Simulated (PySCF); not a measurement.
Cost of one run: coupled-cluster job, `O=COC1=CC1`.

Method: EOM-CCSD/aug-cc-pVDZ, vertical, frozen core, gas phase (PySCF 2.14.0). Geometry: PBE0-D3(BJ)/def2-SVP. Work: CCSD, 8 EOM-IP roots. The input is one job of a driver script: a line of settings, then coordinates in Å.

Input:
```
{"job": {"kind": "eom", "basis": "aug-cc-pVDZ", "nee": 0}, "charge": 0, "multiplicity": 1}
O      1.873062     0.708426    -1.203218
C      2.061870     0.348521    -0.087005
O      1.112700    -0.151060     0.751259
C     -0.140320    -0.245749     0.284226
C     -1.018541    -0.090223    -0.651644
C     -1.491435    -0.680818     0.677363
H      3.028075     0.354664     0.454470
H     -1.315516     0.218099    -1.647960
H     -1.727518    -1.755928     0.742565
H     -2.090247    -0.063531     1.367348
```

Hardware: one thread of an Arm Neoverse V2, on a shared host.

Task: How large is the basis?

Result: 174 functions for 44 electrons.

Task: Estimate the wall time.

Result: About 9.8 min. 

Other jobs ran on the host; a repeat could differ by tens of per cent or more.

The run converged: CCSD correlation energy -0.9511 Eh; T1 diagnostic 0.015; first ionisation 9.38 eV.
